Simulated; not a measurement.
Input file:

```yaml
crystal:
  periodic: [false, false, false]
  atoms:
    - {symbol: Si, position_ang: [0.000000, 0.000000, 0.000000]}
    - {symbol: Al, position_ang: [0.000000, 0.000000, 2.416200]}
basis:
  gaussian: {orbitals: cc-pVDZ}
magnetization: {spin_polarized: false, initial_magnetization: 1}
correlation: {method: fic_mrcisd_q_relaxed, electrons: outside_noble_gas, active_space: {window: {electrons: 7, orbitals: 8}, shells: [{species: Al, l: s, shell: 3}, {species: Al, l: p, shell: 3}, {species: Si, l: s, shell: 3}, {species: Si, l: p, shell: 3}]}}
```

```sh
$ dft run in.yaml --threads 1 --pin off --events-out ev --progress --plain --max-ram 2393MiB
```

Log:

```
659 factors; integrals over basis functions are off by at most 1.1e-7 eV
mean field evaluation 1: about -14440.7704 eV, gradient 7.1e0 eV
mean field evaluation 2: about -14440.8403 eV, gradient 7.1e0 eV
mean field evaluation 4: about -14441.2678 eV, gradient 1.1e0 eV
mean field evaluation 8: about -14441.2919 eV, gradient 2.5e-1 eV
mean field evaluation 16: about -14441.3836 eV, gradient 7.6e-1 eV
mean field evaluation 32: about -14441.9831 eV, gradient 9.5e-4 eV
mean field evaluation 64: about -14441.2952 eV, gradient 1.0e-6 eV
mean field evaluation 96: about -14441.2952 eV, gradient 4.5e-6 eV
mean field evaluation 128: about -14441.9798 eV, gradient 1.6e-1 eV
mean field evaluation 160: about -14441.6989 eV, gradient 9.4e-1 eV
mean field evaluation 192: about -14441.9775 eV, gradient 1.7e-1 eV
mean field evaluation 224: about -14441.2937 eV, gradient 1.6e-1 eV
mean field -14441.98307731 eV, -530.7330889635 hartree, gradient 8.1e-7 eV, S^2 0.750000; 16 other end points of the search recorded, 0 dependent functions left out
reference -14441.98307731 eV, -530.7330889635 hartree; 14, 13 occupied and 22, 23 virtual orbitals, 659 factors
state -14443.71242370 eV, -530.7966412711 hartree
contracted CI cycle   1: correlation 0.00000000 eV, 0.0000000000 hartree, residual 8.48e0 eV
contracted CI cycle   2: correlation -2.11854520 eV, -0.0778551003 hartree, residual 1.98e0 eV
contracted CI cycle   3: correlation -2.22336103 eV, -0.0817070106 hartree, residual 6.75e-1 eV
contracted CI cycle   4: correlation -2.23481704 eV, -0.0821280114 hartree, residual 3.36e-1 eV
contracted CI cycle   5: correlation -2.23850649 eV, -0.0822635961 hartree, residual 2.05e-1 eV
contracted CI cycle   6: correlation -2.24062409 eV, -0.0823414166 hartree, residual 1.81e-1 eV
contracted CI cycle   7: correlation -2.24183189 eV, -0.0823858023 hartree, residual 1.28e-1 eV
contracted CI cycle   8: correlation -2.24233030 eV, -0.0824041186 hartree, residual 8.08e-2 eV
contracted CI cycle   9: correlation -2.24255366 eV, -0.0824123268 hartree, residual 5.00e-2 eV
contracted CI cycle  10: correlation -2.24264269 eV, -0.0824155986 hartree, residual 3.06e-2 eV
contracted CI cycle  11: correlation -2.24267277 eV, -0.0824167042 hartree, residual 1.73e-2 eV
contracted CI cycle  12: correlation -2.24268256 eV, -0.0824170641 hartree, residual 9.02e-3 eV
contracted CI cycle  13: correlation -2.24268541 eV, -0.0824171688 hartree, residual 4.53e-3 eV
contracted CI cycle  14: correlation -2.24268617 eV, -0.0824171965 hartree, residual 2.49e-3 eV
contracted CI cycle  15: correlation -2.24268638 eV, -0.0824172043 hartree, residual 1.61e-3 eV
contracted CI cycle  16: correlation -2.24268645 eV, -0.0824172069 hartree, residual 1.04e-3 eV
state -14443.71242370 eV, -530.7966412711 hartree; corrected -14446.12737187 eV, -530.8853889796 hartree
Total energy: -14446.12737187 eV, -530.8853889796 hartree
Checks for a lower state left out: starts, orbital_swaps
```

Ran on 1 thread of Arm Neoverse N1, shared host: 11 s wall, 0.2 GiB peak host memory.
